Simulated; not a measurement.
N2, closed-shell singlet (the spin of the measured ground state), most abundant isotopes (14.0031 and 14.0031 u). Constants from fifth-degree fits in 1/R to seven points on the lowest solution found; no spin–orbit coupling, no relativity up to Kr; ω_e x_e and α_e move by some per cent with the fit.

Correlated levels freeze the cores. CBS(a, b) extrapolates the correlation energy as X⁻³ and adds the Hartree–Fock energy of set b.

Run with an electronic-structure code (Gaussian basis) for Hartree–Fock, density functionals and correlated methods.

At CCSD(T)/CBS(aug-cc-pVQZ, aug-cc-pV5Z): B₀ = 1.9858 cm⁻¹, fundamental 2335 cm⁻¹.

Question: Taking the state as ¹Σ, work out the ideal-gas entropy and heat capacity at 298.15 K and 1 bar (rigid rotor, harmonic oscillator at the fundamental, no nuclear spin).

Answer: 
Translation: S = R(1.5 ln M + 2.5 ln T − 1.1517) with M = 28.006 u gives 150.42 J/(mol K). Rotation: q = kT/(σhcB₀) = 52.2 with σ = 2 and hc/k = 1.43878 cm K, S = R(ln q + 1) = 41.20. Vibration: u = hcν/kT = 11.269, S = R(u/(eᵘ − 1) − ln(1 − e⁻ᵘ)) = 0.00. Sum S° = 191.6 J/(mol K). C_p = 7R/2 + R u² eᵘ/(eᵘ − 1)² = 29.11 J/(mol K).

The program is an electronic-structure code.
